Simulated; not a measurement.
Input file:

```yaml
crystal:
  periodic: [false, false, false]
  atoms:
    - {symbol: B, position_ang: [0.000000, -0.564500, 1.717940]}
    - {symbol: Si, position_ang: [0.000000, 0.370053, 0.040934]}
    - {symbol: N, position_ang: [0.000000, -0.439646, -1.417676]}
    - {symbol: H, position_ang: [0.000000, 1.852957, 0.133591]}
basis:
  gaussian: {orbitals: STO-3G}
total_charge: 1
magnetization: {spin_polarized: false, initial_magnetization: 4}
correlation: {method: ccsdt_q, electrons: outside_noble_gas}
accuracy: high
scf: {lower_state_search: full}
```

```sh
$ dft run in.yaml --threads 1 --pin off --events-out ev --progress --plain --max-ram 2393MiB
```

(1) Roughly how long does this take on 1 thread of Intel Xeon Platinum 8175M, shared host, and how much host memory?

```
361 factors; integrals over basis functions are off by at most 1.3e-8 eV
mean field evaluation 1: about -9897.8900 eV, gradient 1.6e1 eV
mean field evaluation 2: about -9897.9177 eV, gradient 1.6e1 eV
mean field evaluation 4: about -9900.9974 eV, gradient 3.6e0 eV
mean field evaluation 8: about -9901.4670 eV, gradient 2.4e-1 eV
mean field evaluation 16: about -9897.8901 eV, gradient 1.6e1 eV
mean field evaluation 32: about -9899.9219 eV, gradient 2.5e-2 eV
mean field evaluation 64: about -9901.2656 eV, gradient 3.7e0 eV
mean field evaluation 96: about -9900.7390 eV, gradient 6.0e-2 eV
mean field evaluation 128: about -9837.5775 eV, gradient 8.7e1 eV
mean field evaluation 160: about -9838.3973 eV, gradient 6.6e1 eV
...
mean field -9901.46543995 eV, -363.8721434639 hartree, gradient 2.9e-8 eV, S^2 6.000000; 20 other end points of the search recorded, 0 dependent functions left out
...
determinant -9901.46543995 eV, -363.8721434639 hartree, with singles and doubles -9903.85367263 eV, -363.9599093961 hartree
determinant -9900.73879256 eV, -363.8454396649 hartree, with singles and doubles -9902.89160669 eV, -363.9245541248 hartree
determinant -9899.92189912 eV, -363.8154193846 hartree, with singles and doubles -9902.90653420 eV, -363.9251027006 hartree
determinant -9899.43677141 eV, -363.7975912702 hartree, with singles and doubles -9902.38751895 eV, -363.9060292422 hartree
determinant -9898.63900456 eV, -363.7682738789 hartree, with singles and doubles -9900.95579119 eV, -363.8534142175 hartree
determinant -9898.00122052 eV, -363.7448357478 hartree, with singles and doubles -9900.99972202 eV, -363.8550286456 hartree
7 core orbitals not correlated: weight in the atoms' cores, before any rotation towards them, 0.999 or more for the frozen orbitals, at most 0.000 for the correlated occupied ones
reference -9901.46543995 eV, -363.8721434639 hartree; 8, 4 occupied and 5, 9 virtual orbitals, 361 factors
second order -1.51888186 eV of doubles, -0.03945411 eV of singles
...
cycle  46  -2.50558167 eV  change    1.3e-8 eV  update   4.8e-8
cycle  47  -2.50558165 eV  change    1.1e-8 eV  update   4.2e-8
cycle  48  -2.50558166 eV  change   -3.9e-9 eV  update   3.6e-8
cycle  49  -2.50558168 eV  change   -1.8e-8 eV  update   2.6e-8
cycle  50  -2.50558170 eV  change   -2.3e-8 eV  update   1.7e-8
cycle  51  -2.50558173 eV  change   -2.7e-8 eV  update   1.2e-8
cycle  52  -2.50558173 eV  change   -4.2e-9 eV  update   6.2e-9
cycle  53  -2.50558173 eV  change  -1.5e-10 eV  update   3.3e-9
cycle  54  -2.50558173 eV  change   7.0e-10 eV  update   2.2e-9
cycle  55  -2.50558173 eV  change  -2.1e-11 eV  update   1.3e-9
perturbative correction -0.00493240 eV, -0.0001812623 hartree
Total energy: -9903.97595408 eV, -363.9644031564 hartree
```

Answers

(1) 8 s wall and 0.17 GiB.
